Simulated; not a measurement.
## Appearance energy of a fragment ion: C5H6O → C2H3O+ + C3H3 + e⁻

Species: C5H6O (4-pentyne-2-one) `C#CCC(C)=O`, singlet; C2H3O+ `CC#[O+]`, singlet; C3H3 (propargyl radical) `[CH]=C=C`, doublet. 

Shapes, held fixed at every level: PBE0-D4/def2-TZVP. Flexible molecules stand in one conformer, not always the lowest. Programs: an electronic-structure code. Electronic energies: no zero-point or thermal term.

Q: Estimate ΔE of this reaction.

A: B2PLYP/def2-TZVPP gives ΔE = +9.94 eV; the levels span +8.57 to +10.59. The median of the levels is +10.04. No measured value is set beside it here. Spin contamination: C3H3 (⟨S²⟩ up to 0.96). Open shells run unrestricted unless RO is named. The onset seen in experiment also holds zero-point changes and kinetic shifts.

```csv
level,kind,ΔE (eV)
HF/def2-SVP,Hartree–Fock,+8.75
HF/def2-TZVPP,Hartree–Fock,+8.57
SPW92/def2-TZVPP,LDA,+10.59
B3LYP-D4/def2-TZVPP,global hybrid,+10.06
BHLYP-D4/def2-TZVPP,global hybrid,+10.01
wB97M-V/def2-TZVPP,range-separated hybrid,+10.12
wB97X-V/def2-TZVPP,range-separated hybrid,+10.21
B2PLYP/def2-TZVPP,double hybrid,+9.94
```

Run times: 27 timed runs behind this (inputs of 6 to 12 atoms) took 0.4 to 97 s of wall time each (median 2.8 s), on 2 to 4 threads of Arm Neoverse V2 or Intel Xeon 6975P-C (where recorded). Some hosts were shared, and the program was a development build.
